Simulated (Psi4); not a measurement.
# [HO2]− (SMILES [O-]O) at CAM-B3LYP/cc-pVTZ-F12 (sweep point 2)

What is the vertical ionisation energy of [HO2]− at CAM-B3LYP/cc-pVTZ-F12 (sweep point 2)? 

The calculation is run with Psi4 1.11.

### Step 1. The structure to begin with

[HO2]− has 3 atoms, charge -1, and is taken as a singlet. SMILES: `[O-]O`. The shape is that of a PBE0-D4/def2-TZVPD optimisation.

Bond lengths: O1–O2 1.479 Å, O2–H3 0.961 Å. Angles: O1–O2–H3 100.1°.

### Step 2. The energy at CAM-B3LYP/cc-pVTZ-F12 (sweep point 2)

Input file ho2.inp:

```
memory 1600 mb

molecule mol {
  -1 1
  O     -0.357760     1.025590    -0.080830
  O     -0.242260    -0.445880    -0.180750
  H      0.600030    -0.579720     0.261570
  symmetry c1
}

set reference rks
set puream true
set scf_type pk
set dft_radial_points 99
set dft_spherical_points 590

E, wfn = energy("cam-b3lyp/cc-pVTZ-F12", return_wfn=True)
print_variables()
```

The run is started by

```sh
psi4 -n 1 ho2.inp ho2.out
```

ho2.out:

```text
[...]
  Running in c1 symmetry.
[...]
  Nuclear repulsion =   29.527067200135445
[...]
  Multiplicity = 1
[...]
  Nalpha       = 9
  Nbeta        = 9
[...]
    Number of basis functions: 124
[...]
   @RKS iter   1:  -150.75670334391339   -5.80814e-01   5.75720e-03 ADIIS/DIIS
[...]
   @RKS iter  10:  -150.97121338369760   -2.22129e-08   1.30382e-07 DIIS
[...]
    Orbital Energies [Eh]
    ---------------------
    Doubly Occupied:
       1A    -18.974018     2A    -18.894301     3A     -0.867303
       4A     -0.608345     5A     -0.292152     6A     -0.195642
       7A     -0.175636     8A     -0.033813     9A     -0.008417
[...]
  @RKS Final Energy:  -150.97121338369760
   => Energetics <=
    Nuclear Repulsion Energy =             29.5270672001354448
    One-Electron Energy =                -271.9721927245836923
    Two-Electron Energy =                 104.4740062058542236
    DFT Exchange-Correlation Energy =     -13.0000940651035766
    Empirical Dispersion Energy =           0.0000000000000000
    VV10 Nonlocal Energy =                  0.0000000000000000
    Total Energy =                       -150.9712133836976307
[...]
 Multipole Moments:
 ------------------------------------------------------------------------------------
     Multipole            Electronic (a.u.)      Nuclear  (a.u.)        Total (a.u.)
 ------------------------------------------------------------------------------------
 L = 1.  Multiply by 2.5417464519 to convert [e a0] to [Debye]
 Dipole X            :         -0.2691593            0.8887421            0.6195828
 Dipole Y            :         -0.0992057           -0.7937641           -0.8929698
 Dipole Z            :          0.0000000            0.0000000            0.0000000
 Magnitude           :                                                    1.0868661
[...]
```

It took 20 s on 1 thread of Intel Xeon at 2.70GHz, shared host; peak memory 1 GiB.

### Step 3. Doublet neutral HO2, same level

Input file ho2.inp:

```
memory 1600 mb

molecule molecule1 {
  0 2
  O     -0.357760     1.025590    -0.080830
  O     -0.242260    -0.445880    -0.180750
  H      0.600030    -0.579720     0.261570
  symmetry c1
}

set {
  basis cc-pVTZ-F12
  reference uks
  puream true
  scf_type pk
  dft_radial_points 99
  dft_spherical_points 590
  maxiter 100
}

result, w = energy("cam-b3lyp", return_wfn=True)
```

The run is started by

```sh
psi4 -i ho2.inp -o ho2.out -n 1
```

ho2.out:

```text
[...]
  Running in c1 symmetry.
[...]
  Nuclear repulsion =   29.527067200135445
[...]
  Multiplicity = 2
[...]
  Nalpha       = 9
  Nbeta        = 8
[...]
    Number of basis functions: 124
[...]
   @UKS iter   1:  -150.87533731028373   -6.99448e-01   2.72221e-03 DIIS/ADIIS
[...]
   @UKS iter  10:  -150.91975536642209   -2.67179e-07   9.87246e-07 DIIS
[...]
   @S^2 Observed:                7.553071871E-01
[...]
    Orbital Energies [Eh]
    ---------------------
    Alpha Occupied:
       1A    -19.323183     2A    -19.322521     3A     -1.223974
       4A     -0.991648     5A     -0.623125     6A     -0.552751
       7A     -0.542013     8A     -0.417023     9A     -0.409524
    Alpha Virtual:
      10A      0.002465    11A      0.050082    12A      0.096013
      13A      0.100075    14A      0.100290    15A      0.137712
      16A      0.144398    17A      0.147966    18A      0.190135
      19A      0.284340    20A      0.386685    21A      0.423373
      22A      0.449071    23A      0.510787    24A      0.562315
      25A      0.579961    26A      0.613486    27A      0.632791
[...]
  @UKS Final Energy:  -150.91975536642209
   => Energetics <=
    Nuclear Repulsion Energy =             29.5270672001354448
    One-Electron Energy =                -265.9447287990229825
    Two-Electron Energy =                  98.2978824527875048
    DFT Exchange-Correlation Energy =     -12.7999762203220566
    Empirical Dispersion Energy =           0.0000000000000000
    VV10 Nonlocal Energy =                  0.0000000000000000
    Total Energy =                       -150.9197553664220948
[...]
 Multipole Moments:
 ------------------------------------------------------------------------------------
     Multipole            Electronic (a.u.)      Nuclear  (a.u.)        Total (a.u.)
 ------------------------------------------------------------------------------------
 L = 1.  Multiply by 2.5417464519 to convert [e a0] to [Debye]
 Dipole X            :         -0.2058455            0.8887421            0.6828966
 Dipole Y            :          0.4067308           -0.7937641           -0.3870333
 Dipole Z            :          0.0000000            0.0000000            0.0000000
 Magnitude           :                                                    0.7849474
[...]
```

Wall time 28 s (1 thread of Intel Xeon at 2.70GHz, shared host); peak memory 1 GiB.

### Step 4. Summary of results

At CAM-B3LYP/cc-pVTZ-F12 (sweep point 2):

| quantity | value |
| --- | --- |
| singlet [HO2]−: total energy | -150.97121 Eh |
| singlet [HO2]−: HOMO energy | -0.23 eV |
| singlet [HO2]−: LUMO energy | 5.73 eV |
| singlet [HO2]−: HOMO–LUMO gap (to an unbound level, set by the basis) | 5.96 eV |
| doublet neutral HO2: total energy | -150.91976 Eh |
| doublet neutral HO2: dipole moment | 2.00 D |
| doublet neutral HO2: HOMO energy (highest over α and β) | -10.55 eV |
| doublet neutral HO2: LUMO energy (lowest over α and β) | -2.79 eV |
| doublet neutral HO2: ⟨S²⟩ | 0.755 |
| vertical detachment energy (to the doublet neutral) | 1.400 eV |

**Reading.** The vertical ionisation energy comes to 1.40 eV (32 kcal/mol). The negative HOMO energy of the first species, 0.23 eV, lies 1.17 eV below that difference.
